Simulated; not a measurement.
Job for the program: R-wB97X-V/def2-TZVPPD on CH6Si (SMILES C[SiH3]) with ghost functions. Files ending in .json are basis or fitting sets from the Basis Set Exchange.

Input:
```yaml
crystal:
  periodic: [false, false, false]
  atoms:
    - {symbol: C, position_ang: [-0.41786283, 0.59160970, 4.97034588]}
    - {symbol: Si, position_ang: [-0.13626421, 0.17986968, 3.16249084]}
    - {symbol: H, position_ang: [-0.98999121, -0.19570287, 5.46464779]}
    - {symbol: H, position_ang: [-0.97091293, 1.52691457, 5.07498258]}
    - {symbol: H, position_ang: [0.53171743, 0.70039981, 5.49759175]}
    - {symbol: H, position_ang: [0.61538381, -1.09159312, 3.02769618]}
    - {symbol: H, position_ang: [0.64094831, 1.25420605, 2.49807074]}
    - {symbol: H, position_ang: [-1.43066567, 0.03427710, 2.45323637]}
basis:
  gaussian:
    orbitals: def2-TZVPPD.json
    ghost_atoms:
      - {symbol: N, position_ang: [0.41452016, -0.62546238, -0.36335327]}
      - {symbol: H, position_ang: [1.29003088, -0.52808686, 0.13769779]}
      - {symbol: H, position_ang: [-0.09299095, 0.24524254, -0.25634220]}
      - {symbol: H, position_ang: [-0.12212494, -1.34702964, 0.10398364]}
hamiltonian:
  xc: {name: wB97X-V}
scf: {lower_state_search: off}
```

The head of its log:

```
WARN dft: RAYON_NUM_THREADS=2 ignored (pool sized by the plan → 2); use --threads N
Functional definition: wB97X-V
these checks for a lower state are left out or cut short: stability, starts, cluster_reference, orbital_swaps, neighbouring_geometries, increment
integrals: 0.24 GiB planned
1176 factors; their error is unknown
integrals: 0.27 GiB planned
387 factors; integrals over basis functions are off by at most 2.1e-5 eV
mean field: 1.94 GiB planned
mean field evaluation 1: about -9009.3803 eV, gradient 3.2e1 eV
mean field evaluation 2: about -9010.4827 eV, gradient 2.3e1 eV
```

Q: Predict the final total energy.

A: -331.1730 hartree.
